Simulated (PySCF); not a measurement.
A spin–spin coupling run with PySCF (density fitting, non-relativistic, gas phase) on `CCN=C=O`, C$_{3}$H$_{5}$NO:

```
$ OMP_NUM_THREADS=1 python probes_run.py task.json out

{"job": {"kind": "j", "xc": "BHandHLYP", "basis": "pcJ-1"}, "charge": 0, "multiplicity": 1}
C     -1.110513    -0.379134     0.067450
C     -0.161390     0.805158     0.011295
N      1.207006     0.429935    -0.124320
C      2.005722    -0.459985    -0.138115
O      2.865377    -1.257270    -0.168093
H     -2.149199    -0.033114     0.176117
H     -1.043988    -0.979710    -0.852281
H     -0.875149    -1.031405     0.922061
H     -0.423727     1.464941    -0.832380
H     -0.264602     1.421812     0.920257
```

Hardware: 1 thread of an Arm Neoverse V1, shared host. The job also computes field gradients.

(1) How large is the calculation?

(2) How long does it take, and how much memory does it need?

(3) And these other runs on the same molecule and hardware: spin–spin coupling at B3LYP/6-31G*; spin–spin coupling at B3LYP/6-31G-J; spin–spin coupling at B3LYP/aug-cc-pVTZ-J; spin–spin coupling at B3LYP/cc-pVTZ; spin–spin coupling at B3LYP/def2-TZVP; spin–spin coupling at B3LYP/pcJ-0?

Answers

(1) 38 electrons, 185 basis functions and 655 auxiliary functions.

(2) 16 s of wall time, with 13 SCF cycles; peak memory 0.75 GiB. Times on a shared host scatter by some tens of per cent.

(3) B3LYP/6-31G*: 80 functions, 4.8 s; B3LYP/6-31G-J: 80 functions, 5 s; B3LYP/aug-cc-pVTZ-J: 330 functions, 38 s; B3LYP/cc-pVTZ: 220 functions, 19 s; B3LYP/def2-TZVP: 185 functions, 14 s; B3LYP/pcJ-0: 80 functions, 4.4 s.
